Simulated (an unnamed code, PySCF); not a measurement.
Gas-phase reaction (SMILES): CC/C=C\CC + 6 [H][H] (H2) → 6 C (CH4); energy of full hydrogenation.

Each molecule is optimised on its own at B3LYP-D3(BJ)/def2-TZVP (unnamed code), one conformer each, not searched for the lowest. Cores are frozen in the correlated levels unless marked. Spin-orbit coupling is left out. No relativistic terms. CBS(X,Y): correlation extrapolated as X^-3; Hartree-Fock from the larger set. Thermal terms are rigid-rotor harmonic-oscillator values from B3LYP-D3(BJ) frequencies (unnamed code or PySCF) at 298.15 K and 1 atm. 1 Eh = 627.5095 kcal/mol.

```csv
species,"E, CCSD(T)/CBS(cc-pVTZ,cc-pVQZ) (unnamed code) (Eh)","E, B3LYP-D3(BJ)/def2-TZVPD (unnamed code + dftd3) (Eh)",H - E (Eh)
CC/C=C\CC,-235.51164,-235.96710,0.17409
[H][H] (H2),-1.17450,-1.17983,0.01336
C (CH4),-40.45816,-40.53958,0.04840
```

Q: Work out ΔE and ΔH at 298.15 K at the first level, then ΔH at the second.

A: 
1. ΔE = [6×(-40.45816)] - [(-235.51164) + 6×(-1.17450)] = -0.19032 Eh = -119.4 kcal/mol at CCSD(T)/CBS(cc-pVTZ,cc-pVQZ).
2. The terms H - E add up to 0.03615 Eh, so ΔH = (-0.19032 + (0.03615))×627.5095 = -96.7 kcal/mol.
3. At B3LYP-D3(BJ)/def2-TZVPD the same steps give ΔE = -120.1 and ΔH = -97.4 kcal/mol, a shift of -0.7 from the first level.
4. Tabulated enthalpies of formation (CC/C=C\CC -11.4 kcal/mol, CRC Handbook; [H][H] (H2) 0.0 kcal/mol, zero by definition; C (CH4) -17.8 kcal/mol, ATcT 1.112) give ΔH = -95.4, so the errors are -1.3 and -2.0 kcal/mol; the tables hold anharmonic motion, scalar relativity, and any other conformers, which both levels lack, and core correlation, which the frozen-core level lacks. G2/97 and CRC values are older and not checked against later work.
